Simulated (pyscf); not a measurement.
H₂N–B(Cl)–Cl + hydrogen fluoride (HF) -> ammonia (NH₃) + F–B(Cl)–Cl, a four-centre exchange (singlet surface; B–N, F–H broken, H–N, B–F formed). Optimised with ωB97X-D3(BJ)/def2-SVP in PySCF. MP2 and CC: frozen core, UHF for open shells. ΔMP2 is the change of the MP2 total energy from the triple- to the quadruple-zeta basis. Energies in kcal/mol from the separated reactants.

Small-basis levels: PySCF, no dispersion term, spherical d functions. AM1 to PM7: differences of heats of formation from MOPAC, which are fitted to 298 K values and so differ in kind from electronic energies by zero-point and thermal terms. Cost: rough CPU time at the saddle relative to B3LYP/6-31G*, from one job on a shared machine, so a factor of 2 does not rank two levels.

| level | barrier | reaction energy | cost |
|---|---|---|---|
| SVWN5/6-31G* | -14.1 | -10.7 | 1 |
| BP86/6-31G* | -0.1 | -12.1 | 2 |
| PBE/6-31G* | -2.4 | -12.3 | 2 |
| B3LYP/6-311+G** | 17.9 | 0.0 | 1 |
| B3LYP/def2-SVP | 5.5 | -7.3 | 1 |
| PM3 | 29.7 | -1.5 | – |
| PM7 | 33.4 | +0.8 | – |
| CCSD(T)/def2-TZVPP + ΔMP2(QZVPP) | 15.7 | -1.6 | – |

Against the last row the barrier runs from -29.8 (SVWN5/6-31G*) to +17.7 kcal/mol (PM7); B3LYP/6-311+G** happens to lie closest here (2.3 kcal/mol apart). At SVWN5/6-31G*, BP86/6-31G* and PBE/6-31G* this geometry lies under one side, so the entry may be no barrier of that level: it is a single point on another level's saddle. CCSD(T)/def2-TZVPP + ΔMP2(QZVPP) has limits of its own. On the product side the descent ends in an adduct with a B–N contact, 24.9 kcal/mol under the separated species and 39.9 kcal/mol under the saddle at ωB97X-D3(BJ)/def2-TZVP. What is counted as broken (B–N) persists as a longer contact in the product adduct; parting that adduct is a step of its own. At ωB97X-D3(BJ)/def2-TZVP the barrier from the zero used here is 12.6 kcal/mol. One saddle was located; it need not be the lowest between these sides. The CCSD(T) − MP2 part came from the unnamed code, without density fitting, on the same reference.
